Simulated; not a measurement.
Input for the program: R-wB97X-V/def2-TZVPPD on CH4 (SMILES C). Files ending in .json are basis or fitting sets from the Basis Set Exchange.

Input:
```yaml
crystal:
  periodic: [false, false, false]
  atoms:
    - {symbol: C, position_ang: [0.00177899, -0.09046503, 0.20816642]}
    - {symbol: H, position_ang: [0.38483717, -0.03687533, -0.80989607]}
    - {symbol: H, position_ang: [-0.33411219, -1.10567794, 0.41539288]}
    - {symbol: H, position_ang: [0.79038180, 0.18139651, 0.90802214]}
    - {symbol: H, position_ang: [-0.83479929, 0.59879233, 0.31607937]}
basis:
  gaussian:
    orbitals: def2-TZVPPD.json
hamiltonian:
  xc: {name: wB97X-V}
scf: {lower_state_search: off}
```

The head of its log:

```
Functional definition: wB97X-V
[...]
these checks for a lower state are left out or cut short: stability, starts, cluster_reference, orbital_swaps, neighbouring_geometries, increment
integrals: 0.02 GiB planned
410 factors; their error is unknown
integrals: 0.05 GiB planned
151 factors; integrals over basis functions are off by at most 1.8e-5 eV
mean field: 0.28 GiB planned
mean field evaluation 1: about -1100.5134 eV, gradient 3.1e1 eV
mean field evaluation 2: about -1101.6146 eV, gradient 2.0e1 eV
```

### Question
Predict the final total energy.

### Answer
-40.5165 hartree.
